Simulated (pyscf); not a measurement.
Routes from HO–SiH₃ (SMILES O[SiH3]) + NH₃ (SMILES N)

Candidate steps break at most two bonds and form at most two. Each was searched with GFN2-xTB (tblite) first. Structures and frequencies: ωB97X-D3(BJ)/def2-SVP in PySCF. MP2 and CC: frozen core, UHF for open shells. ΔMP2 is the change of the MP2 total energy from the triple- to the quadruple-zeta basis. Energies: CCSD(T)/def2-TZVPP + ΔMP2(QZVPP), kcal/mol, from the separated reactants, singlet surface; ΔG‡ with ideal gas, 1 atm, RRHO with modes under 100 cm⁻¹ raised to 100, one conformer, R ln 2 for chiral ones without a mode under 150 cm⁻¹.

```json
[
 {"products": "HO–SiH₃ + NH₃", "type": "four-centre exchange (H–O, H–N broken, H–O, H–N formed)", "ΔE‡": "28.8", "ΔE": "0.0", "ΔG‡ 298 K": "38.1", "ΔG‡ 900 K": "57.3", "ν‡ (cm⁻¹)": "970i"},
 {"products": "H₂O + H₂N–SiH₃", "type": "four-centre exchange", "ΔE‡": "32.0", "ΔE": "+9.9", "ΔG‡ 298 K": "41.7", "ΔG‡ 900 K": "63.4", "ν‡ (cm⁻¹)": "1076i"},
 {"products": "HO–SiH₃ + NH₃", "type": "four-centre exchange (H–Si, H–N broken, H–Si, H–N formed)", "ΔE‡": "63.7", "ΔE": "0.0", "ΔG‡ 298 K": "73.0", "ΔG‡ 900 K": "89.1", "ν‡ (cm⁻¹)": "716i"}
]
```

Row 1: On the reactant side the descent ends in a hydrogen-bonded complex, 9.6 kcal/mol under the separated species and 37.3 kcal/mol under the saddle at ωB97X-D3(BJ)/def2-TZVP. On the product side the descent ends in a hydrogen-bonded complex, 9.6 kcal/mol under the separated species and 37.3 kcal/mol under the saddle at ωB97X-D3(BJ)/def2-TZVP. Row 2: On the reactant side the descent ends in a complex (not fully relaxed), 4.1 kcal/mol under the separated species and 33.1 kcal/mol under the saddle at ωB97X-D3(BJ)/def2-TZVP. On the product side the descent ends in a complex, 5.4 kcal/mol under the separated species and 24.3 kcal/mol under the saddle at ωB97X-D3(BJ)/def2-TZVP. 

Plain bond fissions and candidates not yet searched are not listed, and one of them may be faster. Each barrier is that of the saddle found; lower ones may exist. The CCSD(T) − MP2 part came from the unnamed code, without density fitting, on the same reference.
